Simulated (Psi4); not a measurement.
# BHO2 (oxoborinic acid) at M06-2X/def2-TZVPP

What is the vertical ionisation energy of BHO2 (oxoborinic acid) at M06-2X/def2-TZVPP? 

The results are computed with Psi4 1.11.

1 further run of the same task is left out (set aside as unsound or not needed).

### Step 1. The system as given

BHO2 has 4 atoms, charge 0, and is taken as a singlet. SMILES: `O=BO`. The shape is that of a PBE0-D4/def2-TZVP optimisation.

Bond lengths: O1–B2 1.210 Å, B2–O3 1.322 Å, O3–H4 0.960 Å. Angles: O1–B2–O3 177.5°, B2–O3–H4 117.0°.

### Step 2. A single-point energy at M06-2X/def2-TZVPP

calc.inp reads:

```
memory 1600 mb

molecule {
  O     -2.93871310     0.98927163     0.80974764
  B     -0.80105490     0.24944385     0.46978591
  O      1.54333933    -0.57069729     0.20522426
  H      2.19642867    -0.66801819    -1.48475782
  units au
  symmetry c1
  no_reorient
  no_com
}

set basis def2-TZVPP
set puream true
set e_convergence 1e-09
set d_convergence 1e-08
set scf_type pk
set dft_radial_points 99
set dft_spherical_points 590

energy("m06-2x")
print_variables()
```

On the command line:

```bash
$ psi4 calc.inp calc.out -n 1
```

calc.out:

```text
[...]
  Running in c1 symmetry.
[...]
  Nuclear repulsion =   54.005576512366055
[...]
  Multiplicity = 1
[...]
  Nalpha       = 11
  Nbeta        = 11
[...]
    Number of basis functions: 107
[...]
   @RKS iter   1:  -175.77782510487339   -6.56423e-01   7.43135e-03 ADIIS/DIIS
[...]
   @RKS iter  11:  -176.00019863819952   -1.00329e-11   4.93686e-09 DIIS
[...]
    Orbital Energies [Eh]
    ---------------------
    Doubly Occupied:
       1A    -19.700956     2A    -19.609799     3A     -7.108233
       4A     -1.215338     5A     -1.096383     6A     -0.703858
       7A     -0.549764     8A     -0.518265     9A     -0.494301
      10A     -0.414536    11A     -0.405146
[...]
  @RKS Final Energy:  -176.00019863819952
   => Energetics <=
    Nuclear Repulsion Energy =             54.0055765123660549
    One-Electron Energy =                -347.7645310511804837
    Two-Electron Energy =                 128.1588957695195745
    DFT Exchange-Correlation Energy =     -10.4001398689046756
    Empirical Dispersion Energy =           0.0000000000000000
    VV10 Nonlocal Energy =                  0.0000000000000000
    Total Energy =                       -176.0001986381995209
[...]
 Multipole Moments:
 ------------------------------------------------------------------------------------
     Multipole            Electronic (a.u.)      Nuclear  (a.u.)        Total (a.u.)
 ------------------------------------------------------------------------------------
 L = 1.  Multiply by 2.5417464519 to convert [e a0] to [Debye]
 Dipole X            :         14.2338132          -12.9718360            1.2619772
 Dipole Y            :         -4.3158349            3.9277958           -0.3880392
 Dipole Z            :         -9.7850927            8.9839469           -0.8011458
 Magnitude           :                                                    1.5443430
[...]
```

It took 17 s on 1 thread of Intel Xeon 6975P-C (Granite Rapids), shared host; peak memory 0.6 GiB.

### Step 3. The doublet cation: energy and gradient at UM06-2X/def2-TZVPP

calc.in reads:

```
memory 1600 MB

molecule m {
  1 2
  O     -1.555100     0.523500     0.428500
  B     -0.423900     0.132000     0.248600
  O      0.816700    -0.302000     0.108600
  H      1.162300    -0.353500    -0.785700
  units angstrom
  symmetry c1
  no_reorient
  no_com
}

set globals {
  basis                def2-TZVPP
  reference            uks
  puream               true
  e_convergence        1e-09
  d_convergence        1e-08
  scf_type             pk
  dft_radial_points    99
  dft_spherical_points 590
  maxiter              100
}

e_tot, wfn = gradient("m06-2x", return_wfn=True)
print_variables()
```

On the command line:

```bash
$ psi4 -n 1 calc.in calc.out
```

calc.out:

```text
[...]
  Running in c1 symmetry.
[...]
  Nuclear repulsion =   54.005576575383920
[...]
  Multiplicity = 2
[...]
  Nalpha       = 11
  Nbeta        = 10
[...]
    Number of basis functions: 107
[...]
   @UKS iter   1:  -175.44883956706684   -3.27437e-01   4.21787e-03 DIIS/ADIIS
[...]
   @UKS iter  14:  -175.54284187176194   -2.82512e-11   7.28672e-09 DIIS
[...]
   @S^2 Observed:                7.619105264E-01
[...]
    Orbital Energies [Eh]
    ---------------------
    Alpha Occupied:
       1A    -20.048562     2A    -20.008842     3A     -7.477690
       4A     -1.539698     5A     -1.509831     6A     -0.991308
       7A     -0.901380     8A     -0.888401     9A     -0.851589
      10A     -0.800067    11A     -0.788129
    Alpha Virtual:
      12A     -0.229252    13A     -0.211263    14A     -0.200802
      15A     -0.128759    16A     -0.066100    17A     -0.064386
      18A     -0.021565    19A     -0.004748    20A      0.125504
      21A      0.137774    22A      0.176042    23A      0.220600
      24A      0.226953    25A      0.237737    26A      0.319208
[...]
  @UKS Final Energy:  -175.54284187176194
   => Energetics <=
    Nuclear Repulsion Energy =             54.0055765753839196
    One-Electron Energy =                -340.1103610548020697
    Two-Electron Energy =                 120.7704957025866719
    DFT Exchange-Correlation Energy =     -10.2085530949305046
    Empirical Dispersion Energy =           0.0000000000000000
    VV10 Nonlocal Energy =                  0.0000000000000000
    Total Energy =                       -175.5428418717619365
[...]
 Multipole Moments:
 ------------------------------------------------------------------------------------
     Multipole            Electronic (a.u.)      Nuclear  (a.u.)        Total (a.u.)
 ------------------------------------------------------------------------------------
 L = 1.  Multiply by 2.5417464519 to convert [e a0] to [Debye]
 Dipole X            :         12.8247812          -12.9718360           -0.1470548
 Dipole Y            :         -3.8518975            3.9277958            0.0758982
 Dipole Z            :         -9.2688266            8.9839470           -0.2848796
 Magnitude           :                                                    0.3294572
[...]
  -Total Gradient:
     Atom            X                  Y                   Z
    ------   -----------------  -----------------  -----------------
       1        0.110835420211    -0.038282413771    -0.018571229539
       2       -0.164644783219     0.057423191482     0.020738763526
       3        0.066684476988    -0.022480324437    -0.017972951289
       4       -0.012808341268     0.003314343975     0.015820562828
[...]
```

Wall time 34 s (1 thread of Intel Xeon 6975P-C (Granite Rapids), shared host); peak memory 0.6 GiB.

### Step 4. Outcome

At M06-2X/def2-TZVPP:

```
                                          quantity          value
                        singlet BHO2: total energy  -176.00020 Eh
                       singlet BHO2: dipole moment         3.93 D
                         singlet BHO2: HOMO energy      -11.02 eV
                         singlet BHO2: LUMO energy        0.09 eV
                       singlet BHO2: HOMO–LUMO gap       11.12 eV
                      doublet cation: total energy  -175.54284 Eh
doublet cation: HOMO energy (highest over α and β)      -20.98 eV
 doublet cation: LUMO energy (lowest over α and β)      -13.75 eV
                              doublet cation: ⟨S²⟩          0.762
          doublet cation: largest force on an atom     9.030 eV/Å
vertical ionisation energy (to the doublet cation)      12.445 eV
```

Removing an electron at fixed nuclei costs 12.45 eV (1201 kJ/mol). −ε(HOMO) before ionisation, 11.02 eV, is 1.42 eV below this ionisation energy.
